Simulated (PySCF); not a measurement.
Method: PBE-D3(BJ)/def2-TZVP // PBE0-D3(BJ)/def2-SVP run with PySCF. Gas-phase values, no solvent. Delta-SCF ions had no search for a lower state. 

Reference species (SMILES): `N` (neutral, multiplicity 1).

| Quantity | Result |
|---|---|
| dipole moment | 1.75 D |
| vertical ionisation energy (Delta-SCF) | 10.98 eV |
| HOMO–LUMO gap | 6.26 eV |

Changed species: `c1ncccc1` (free base pyridine; the reference has free base NH3).

Question: Give the shifts of the dipole moment, vertical ionisation energy (Delta-SCF) and HOMO–LUMO gap.

Answer: the dipole moment goes up by 0.40 D, to 2.15 D; the vertical ionisation energy (Delta-SCF) falls by 1.72 eV, to 9.26 eV; the HOMO–LUMO gap decreases by 2.21 eV, to 4.05 eV.
